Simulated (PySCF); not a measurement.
## How good is the calculation?

Atoms are numbered as in `[F:1][CH2:2][c:3]1[cH:4][cH:5][cH:6][cH:7][cH:8]1` (H(Xn): hydrogen on atom n).

Published estimates (parent shift plus substituent increments) and measurements: δ ¹³C C6 129.0; C5/C7 128.9; C4/C8 127.8 ppm (estimated from measurements, as parent shift plus tabulated substituent increment; solution, not stated per compound (mostly CDCl3 or CCl4); Pretsch, Buehlmann, Badertscher, Structure Determination of Organic Compounds, 4th ed. (2009)).
δ ¹⁹F F1 -206.3 ppm (measured; G. Saielli, R. Bini, A. Bagno, Computational 19F NMR. 2. Organic compounds, RSC Adv. 2014, ESI (exp. from Berger-Braun-Kalinowski 1994 and Everett 1995)).

- GFN2-xTB structure
- σ from GIAO-PBE0/pcSseg-1
- code: PySCF 2.14
- a single conformation, no solvent model, relativity neglected, rapidly exchanging positions averaged

**Question.** Set the calculated values beside the experiment.

**Answer.** 
Reference values: estimated from measurements, as parent shift plus tabulated substituent increment (solution, not stated per compound (mostly CDCl3 or CCl4); Pretsch, Buehlmann, Badertscher, Structure Determination of Organic Compounds, 4th ed. (2009)).
```
atoms  quantity  reference  computed  computed, scaled
   C6     δ ¹³C      129.0     132.4             126.8
C5/C7     δ ¹³C      128.9     134.1             128.5
C4/C8     δ ¹³C      127.8     127.9             122.5
```

Reference values: measured (G. Saielli, R. Bini, A. Bagno, Computational 19F NMR. 2. Organic compounds, RSC Adv. 2014, ESI (exp. from Berger-Braun-Kalinowski 1994 and Everett 1995)).
| atoms | quantity | reference | computed | computed, scaled |
| --- | --- | --- | --- | --- |
| F1 | δ ¹⁹F vs CFCl3 | -206.3 | -266.1 | -233.8 |

Computed shifts are σ(ref) − σ with the named reference compound (TMS for H and C) calculated as an isolated molecule at the same level. The measured values may be among those fitted. Shieldings were converted by linear fits to measured shifts (mostly CDCl3, TMS scale, for H and C): ¹³C (scatter 2.1 ppm rms, 2.3 ppm with the 13 outliers that the fit left out); ¹⁹F (scatter 6.0 ppm rms, 7.0 ppm with the 5 outliers that the fit left out vs CFCl3, solution or neat liquid, with a term for F on sp3 carbon). Occasional misses reach two or three times the rms, and more in compound classes unlike the fitted ones.

**Question.** How far are the unscaled ¹³C shifts from the references?

**Answer.** Mean signed difference +2.90 ppm, mean absolute 2.90 ppm over 3 comparisons; the largest is +5.2 ppm at C5/C7 (aromatic CH).

Time and hardware: the PBE0/pcSseg-1 NMR shielding run behind this (15 atoms in its input) took 39 s on one thread (processor not recorded).
